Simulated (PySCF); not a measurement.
Gas-phase reaction: 3 (CH3)2SiF2 + CH4 → 3 SiH4 + 2 C2H5 + 3 CF2

Method: PySCF energies plus ideal-gas RRHO corrections (1 bar). † marks an energy on the PBE0/def2-TZVP geometry and frequencies; other levels use their own. Open shells (unrestricted): C2H5 (multiplicity 2); the rest are closed-shell singlets. B3LYP is the form with VWN-RPA correlation.

B3LYP/def2-TZVP† gives ΔH°(298 K) = 2454 kJ.

Q: What do PBE0/def2-QZVP†, r2SCAN/def2-TZVP†, PBE/def2-SVP give?

A: PBE0/def2-QZVP†: 2550 kJ; r2SCAN/def2-TZVP†: 2550 kJ; PBE/def2-SVP: 2337 kJ. For scale, ΔH°(298 K) is 2454 kJ at this level, 2535 kJ at ωB97M-V/def2-TZVP†, and runs from 2250 to 2682 kJ over the 19 levels computed.
